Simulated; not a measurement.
Two isomers of C3H5NO: A = `CC1(O)C=N1`, B = `CC(O)C#N`.

Program: an electronic-structure code. Geometries: PBE0-D4/def2-TZVP. ΔE: electronic, gas phase. CBS: MP2 limit from def2 TZ/QZ plus the TZ coupled-cluster correction, frozen cores. DFT in def2-TZVPP. B3LYP here is the variant with VWN-RPA as its local correlation; programs differ in this. One conformer a species, not always the lowest.

Question: Which isomer does CCSD(T)/CBS put lower? Give the gap. (An estimate is asked.)

Answer: the program gave: B, by 143.5 kJ/mol.

Question: Give E(B) − E(A) in kJ/mol with HF/def2-TZVPP, LDA (SPW92), CCSD/def2-TZVPP, PBE0-D4, B3LYP-D4, r2SCAN-D4, PBE-D4. (Best estimate.)

Answer: the program gave: HF/def2-TZVPP -173.7, LDA (SPW92) -101.7, CCSD/def2-TZVPP -153.8, PBE0-D4 -123.6, B3LYP-D4 -144.5, r2SCAN-D4 -128.8, PBE-D4 -120.5. None reverses the order clearly.

Question: Does the order hold for the free energy at 298.15 K (harmonic terms from PBE0-D4)? (Estimate.)

Answer: The calculation gave: Yes: G(B) − G(A) = -141.5 kJ/mol, for one conformer each.

Largest T1 diagnostic: 0.012.

At CCSD(T), def2-SVP lies −3.2 kJ/mol from the extrapolated value and def2-TZVPP −6.1 kJ/mol. In def2-TZVPP, CCSD(T) changes the Hartree–Fock value by +24.1 kJ/mol (the triples alone add +4.2 kJ/mol) and MP2 changes it by +24.2 kJ/mol.

Wall-clock times of runs on species here (10 atoms): PBE-D4/def2-TZVPP single point (2 runs), 3.3 to 3.6 s each; B3LYP-D4/def2-TZVPP single point (2 runs), 6 s each; PBE0-D4/def2-TZVP relaxation (2 runs), 33 to 38 s each; PBE0-D4/def2-TZVP vibrational analysis (2 runs), 3 to 3.1 min each. They ran on 2 threads of Arm Neoverse V1. The hosts were shared with other jobs. The program was a development build.
